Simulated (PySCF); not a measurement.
An unknown is described by computed data only.

Formula: C3H2ClNS.

- UV, first state: lowest singlet excitation: 5.29 eV (234 nm, f = 0.000) [TDDFT PBE0/def2-SVPD]
- NMR, other nuclei: isotropic shieldings of nuclei other than C and H, by class: -102 (1 N), 205 (1 S), 787 (1 Cl) ppm [GIAO PBE0/pcSseg-1]
- UV, strongest line: among the 10 lowest singlet transitions: S2 at 5.36 eV (231 nm, f = 0.140) [TDDFT PBE0/def2-SVPD]
- Rotational structure: rotational constants A, B, C: 5.493, 1.891, 1.407 GHz [PBE0-D3(BJ)/def2-SVP]
- 1H NMR: chemical shifts (computed TMS as zero) by class: 8.18 (1 H), 7.74 (1 H) ppm [GIAO PBE0/pcSseg-1]
- 13C NMR: chemical shifts (computed TMS as zero) by class: 155.1 (1 C), 146.0 (1 C), 141.9 (1 C) ppm [GIAO PBE0/pcSseg-1]
- Polarisability: 71.2 au [PBE0/def2-SVPD]
- Valence photoelectron: vertical ionisation energy: 9.31 eV [ΔSCF PBE0/def2-SVPD]
- Dipole: 1.00 D [PBE0/def2-SVPD]

Gas-phase values; electronic properties from PySCF, density fitting. Levels stand in brackets. Isolated species at its PBE0-D3(BJ)/def2-SVP geometry, gas phase. NMR values are class means; diastereotopic atoms form classes of their own.

Question: Propose a structure and show how it fits.

Answer: Numbering: `[Cl:1][c:2]1[cH:3][n:4][cH:5][s:6]1`. Its formula, C3H2ClNS, gives 3 degrees of unsaturation: 1 ring and 2 π bonds in the structure found (Kekulé form). 3 carbons fall into 3 classes; from least to most shielded: aromatic CH next to a ring nitrogen [C5] (155.1 ppm), aromatic CH next to a ring nitrogen [C3] (146.0 ppm), aromatic C–Cl carbon [C2] (141.9 ppm). Hydrogen classes from least to most shielded: 1 H on an aromatic CH next to a ring nitrogen, C5 (8.18 ppm), 1 H on an aromatic CH next to a ring nitrogen, C3 (7.74 ppm). The other shieldings belong to: -102 ppm, pyridine-type nitrogen [N4]; 205 ppm, thiophene-type sulfur [S6]; 787 ppm, aryl chlorine [Cl1]. S1 is mainly HOMO−1→LUMO (weight 0.99); the largest Löwdin shares of the orbital it empties are 0.57 on the pyridine-type nitrogen, 0.12 on the thiophene-type sulfur, 0.10 on an aromatic CH next to a ring nitrogen and 0.08 on an aromatic CH next to a ring nitrogen, of the orbital it fills 0.25 on the thiophene-type sulfur, 0.23 on an aromatic CH next to a ring nitrogen, 0.19 on the aromatic C–Cl carbon and 0.15 on the pyridine-type nitrogen. The first electron is taken from the HOMO, whose largest Löwdin shares are 0.24 on the aromatic C–Cl carbon, 0.21 on an aromatic CH next to a ring nitrogen, 0.21 on the aryl chlorine and 0.19 on an aromatic CH next to a ring nitrogen. The optimised geometry has point group Cs and is an asymmetric top. Structure: `Clc1cncs1`. Computed isomers that give other values at the same levels: `Clc1cscn1` (13C chemical shifts (computed TMS as zero) by class: 155.7 (1 C), 151.2 (1 C), 120.7 (1 C) ppm); `Clc1cnsc1` (13C chemical shifts (computed TMS as zero) by class: 161.0 (1 C), 151.0 (1 C), 133.3 (1 C) ppm); `Clc1ccns1` (13C chemical shifts (computed TMS as zero) by class: 169.2 (1 C), 161.1 (1 C), 127.7 (1 C) ppm). The assignments are read from this structure; whether some other isomer fits the data as well wasn't checked.

Wall times with 8 atoms in the input: PBE0/pcSseg-1 NMR shielding (4 runs), 9.1 to 20 s each; PBE0-D3(BJ)/def2-SVP geometry optimisation, 26 s; TDDFT PBE0/def2-SVPD, 2.1 min. They ran on one thread (processor not recorded). The times give a sense of scale, and aren't a controlled comparison.
